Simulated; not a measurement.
# InPS₄ (I-4, No. 82)

Calculation: r²SCAN (plane waves, PAW).

Run with plane-wave cutoff 560 eV, 8×8×8 k mesh, Fermi–Dirac smearing 0.01 eV, scalar-relativistic PAW data made under PBE.

Cell (measured lattice):

```
InPS4
1.0
   -2.81150     2.81150     4.52900
    2.81150    -2.81150     4.52900
    2.81150     2.81150    -4.52900
S In P
4 1 1
Direct
  0.36910   0.43590   0.54460
  0.56410   0.10870   0.93320
  0.89130   0.82450   0.45540
  0.17550   0.63090   0.06680
  0.00000   0.00000   0.00000
  0.25000   0.75000   0.50000
```

```yaml
band_gap: 2.89 eV
smallest_direct_gap_on_the_k_points_sampled: 2.98 eV
direct gap at Γ: 3.31 eV
```

Note: cell and atoms aren't relaxed at this level (largest force component 0.08 eV/Å, pressure 1.4 GPa).

Spin–orbit coupling is not included.

Computed values are for the static lattice.
